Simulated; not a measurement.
in.yaml

```yaml
crystal:
  periodic: [false, false, false]
  atoms:
    - {symbol: C, position_ang: [-0.015433, -0.009008, 1.834677]}
    - {symbol: Ge, position_ang: [-0.016266, -0.025151, -0.086715]}
    - {symbol: O, position_ang: [0.031698, 0.034159, -1.747962]}
basis:
  gaussian: {orbitals: "6-31G*"}
magnetization: {spin_polarized: true, initial_magnetization: 2}
hamiltonian: {xc: hf}
output: {forces: true, orbitals: {seedname: orbitals}}
```

```sh
$ dft run in.yaml --threads 1 --pin off --events-out ev --progress --plain --max-ram 2393MiB
```

Task: Roughly how long does this take on 1 thread of Arm Neoverse V1, shared host, and how much host memory?

Result: 6 s wall and 0.17 GiB.

```
577 factors; integrals over basis functions are off by at most 9.5e-4 eV
mean field evaluation 1: about -59521.6649 eV, gradient 3.4e1 eV
mean field evaluation 2: about -59521.6828 eV, gradient 3.4e1 eV
mean field evaluation 4: about -59527.3646 eV, gradient 3.2e0 eV
mean field evaluation 8: about -59527.5156 eV, gradient 3.3e-1 eV
mean field evaluation 16: about -59527.5215 eV, gradient 2.1e-5 eV
mean field evaluation 32: about -59527.4996 eV, gradient 3.8e-1 eV
mean field evaluation 64: about -59520.8899 eV, gradient 1.1e1 eV
mean field evaluation 96: about -59527.5032 eV, gradient 3.2e-1 eV
mean field evaluation 128: about -59523.1489 eV, gradient 2.8e1 eV
mean field evaluation 160: about -59525.3607 eV, gradient 7.5e-1 eV
mean field evaluation 192: about -59523.7333 eV, gradient 1.4e1 eV
mean field evaluation 224: about -59525.6473 eV, gradient 3.0e0 eV
mean field evaluation 256: about -59523.8686 eV, gradient 5.7e0 eV
mean field evaluation 288: about -59524.3022 eV, gradient 1.1e0 eV
mean field evaluation 320: about -59523.0207 eV, gradient 7.2e0 eV
mean field -59527.52148567 eV, -2187.5960653951 hartree, gradient 2.1e-5 eV, S^2 2.043175; 1 other end points of the search recorded, 0 dependent functions left out
the calculation of the forces begins
reference -59527.52148567 eV, -2187.5960653951 hartree; 24, 22 occupied and 41, 43 virtual orbitals, 577 factors
Total energy: -59527.52148567 eV, -2187.5960653951 hartree
Atom 0 at    -0.015433    -0.009008     1.834677 Å, force    -0.004105    -0.000848     0.687810 eV/Å
Atom 1 at    -0.016266    -0.025151    -0.086715 Å, force     0.112374     0.136096    -4.261312 eV/Å
Atom 2 at     0.031698     0.034159    -1.747962 Å, force    -0.108269    -0.135247     3.573502 eV/Å
Dipole moment:    -0.027980    -0.039987     0.273656 e Å
```

Forces (eV/Å):
```
C   -0.004 -0.001  0.688
Ge   0.112  0.136 -4.261
O   -0.108 -0.135  3.574
```
